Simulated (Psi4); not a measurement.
# HF/6-31G(d) (spherical functions, ints tolerance 1e-10, sweep point 5) run of H2CO (formaldehyde)

Aim: the vertical electron affinity of H2CO (formaldehyde) at HF/6-31G* (spherical functions, ints tolerance 1e-10, sweep point 5), from 2 runs. 

Program for the calculation: Psi4 1.11.

4 further runs of the same task are left out: 4 set aside as unsound or not needed.

**1. The structure to begin with**

The species is H2CO (4 atoms), meant as a singlet with charge 0. SMILES: `C=O`. The shape is that of a PBE0-D4/def2-TZVP optimisation.

Bond lengths: C1–O2 1.195 Å, C1–H3 1.109 Å, C1–H4 1.109 Å. Angles: O2–C1–H3 122.0°, O2–C1–H4 122.0°, H3–C1–H4 116.0°.

**2. The energy at HF/6-31G(d) (spherical functions, ints tolerance 1e-10, sweep point 5)**

Input file calc.in:

```
memory 1.6 GB

molecule {
  0 1
  C     -0.002800    -0.002200    -0.003300
  O      0.692000     0.544400     0.801300
  H     -0.544800     0.559700    -0.790500
  H     -0.144300    -1.101900    -0.007500
  symmetry c1
}

set {
  basis 6-31G*
  reference rhf
  puream true
  scf_type direct
  ints_tolerance 1e-10
  maxiter 60
}

e_tot, wfn = energy('scf', return_wfn=True)
```

The run is started by

```console
$ psi4 -i calc.in -o calc.out -n 1
```

calc.out:

```text
[...]
  Running in c1 symmetry.
[...]
  Nuclear repulsion =   31.458073186441517
[...]
  Multiplicity = 1
[...]
  Nalpha       = 8
  Nbeta        = 8
[...]
    Number of basis functions: 32
[...]
   @DF-RHF iter   1:  -113.80054167436293   -6.38767e-01   1.19809e-02 ADIIS/DIIS
[...]
   @RHF iter  12:  -113.86502618366977   -1.64198e-09   6.99907e-07 DIIS
[...]
    Orbital Energies [Eh]
    ---------------------
    Doubly Occupied:
       1A    -20.582150     2A    -11.339805     3A     -1.410486
       4A     -0.864553     5A     -0.691220     6A     -0.649476
       7A     -0.535980     8A     -0.435639
[...]
  @RHF Final Energy:  -113.86502618366977
   => Energetics <=
    Nuclear Repulsion Energy =             31.4580731864415171
    One-Electron Energy =                -217.6275681967530886
    Two-Electron Energy =                  72.3044688266418092
    Total Energy =                       -113.8650261836697695
[...]
 Multipole Moments:
 ------------------------------------------------------------------------------------
     Multipole            Electronic (a.u.)      Nuclear  (a.u.)        Total (a.u.)
 ------------------------------------------------------------------------------------
 L = 1.  Multiply by 2.5417464519 to convert [e a0] to [Debye]
 Dipole X            :          0.6723973           -1.2903665           -0.6179693
 Dipole Y            :          0.5291050           -1.0152113           -0.4861064
 Dipole Z            :          0.7785613           -1.4941846           -0.7156233
 Magnitude           :                                                    1.0631567
[...]
```

Wall time 2.9 s (1 thread of Intel Xeon Platinum 8488C (Sapphire Rapids), shared host); peak memory 0.19 GiB.

**3. The doublet anion**

Input file input.inp:

```
memory 1600 mb

molecule {
  -1 2
  C     -0.002800    -0.002200    -0.003300
  O      0.692000     0.544400     0.801300
  H     -0.544800     0.559700    -0.790500
  H     -0.144300    -1.101900    -0.007500
  symmetry c1
}

set {
  reference      uhf
  puream         true
  scf_type       direct
  ints_tolerance 1e-10
  maxiter        100
}

energy("hf/6-31G*")
```

The run is started by

```console
$ psi4 input.inp input.out -n 1
```

input.out:

```text
[...]
  Running in c1 symmetry.
[...]
  Nuclear repulsion =   31.458073186441517
[...]
  Multiplicity = 2
[...]
  Nalpha       = 9
  Nbeta        = 8
[...]
    Number of basis functions: 32
[...]
   @DF-UHF iter   1:  -113.65140009011421   -4.89625e-01   1.54284e-02 ADIIS/DIIS
[...]
   @UHF iter  15:  -113.76593210456979   -1.30862e-09   3.11672e-07 DIIS
[...]
   @S^2 Observed:                7.631898715E-01
[...]
    Orbital Energies [Eh]
    ---------------------
    Alpha Occupied:
       1A    -20.197581     2A    -10.952374     3A     -1.065131
       4A     -0.554809     5A     -0.346866     6A     -0.305421
       7A     -0.294198     8A     -0.095559     9A      0.051245
    Alpha Virtual:
      10A      0.503115    11A      0.611513    12A      0.663454
      13A      1.012401    14A      1.139279    15A      1.147123
      16A      1.317250    17A      1.406169    18A      1.428655
      19A      1.483732    20A      1.542343    21A      1.648840
      22A      2.117329    23A      2.129672    24A      2.134740
      25A      2.309828    26A      2.520182    27A      2.571194
[...]
  @UHF Final Energy:  -113.76593210456979
   => Energetics <=
    Nuclear Repulsion Energy =             31.4580731864415171
    One-Electron Energy =                -223.2272639731296238
    Two-Electron Energy =                  78.0032586821183287
    Total Energy =                       -113.7659321045697851
  UHF NO Occupations:
  HONO-2 :    7  A 1.9973745
  HONO-1 :    8  A 1.9973314
[...]
 Multipole Moments:
 ------------------------------------------------------------------------------------
     Multipole            Electronic (a.u.)      Nuclear  (a.u.)        Total (a.u.)
 ------------------------------------------------------------------------------------
 L = 1.  Multiply by 2.5417464519 to convert [e a0] to [Debye]
 Dipole X            :          1.1732793           -1.2903665           -0.1170872
 Dipole Y            :          0.9232276           -1.0152113           -0.0919837
 Dipole Z            :          1.3585982           -1.4941846           -0.1355865
 Magnitude           :                                                    0.2013805
[...]
```

It took 2.7 s on 1 thread of Intel Xeon Platinum 8488C (Sapphire Rapids), shared host; peak memory 0.19 GiB.

**4. Outcome**

Level: HF/6-31G* (spherical functions, ints tolerance 1e-10, sweep point 5).

| quantity | value |
| --- | --- |
| singlet H2CO: total energy | -113.86503 Eh |
| singlet H2CO: dipole moment | 2.70 D |
| singlet H2CO: HOMO energy | -11.85 eV |
| singlet H2CO: LUMO energy | 3.87 eV |
| singlet H2CO: HOMO–LUMO gap | 15.72 eV |
| doublet anion: total energy | -113.76593 Eh |
| doublet anion: HOMO energy (highest over α and β) | 1.39 eV |
| doublet anion: LUMO energy (lowest over α and β) | 13.69 eV |
| doublet anion: ⟨S²⟩ | 0.763 |
| vertical electron affinity (to the doublet anion) | -2.696 eV |

**Reading.** The anion lies 2.70 eV (62 kcal/mol) above the neutral: the electron isn't bound at this level, and such a value depends on the basis. Without diffuse functions anions come out too high. Hartree–Fock misses the correlation that binds many anions. The HOMO (doublet anion) lies at positive energy, 1.39 eV: the electron is unbound at this level or held by a compact basis; values depend on the basis.
